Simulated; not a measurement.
ZnGeN2 (Pna2₁, No. 33), treated with r²SCAN+rVV10 (PAW).

Numerical settings: plane-wave cutoff 560 eV, 6×6×8 k mesh (along the axes of the cell as run), Fermi–Dirac smearing 0.01 eV, scalar-relativistic PAW data made under PBE.

Computed at the level's own relaxed cell.

### Question
What does this level give for the band gap?

### Answer

* **band gap**: 2.30 eV (direct)

Spin–orbit coupling is not included.

Computed values are for the static lattice.

Computing time: around 11 core-minutes (rough).

The program is an electronic-structure code.
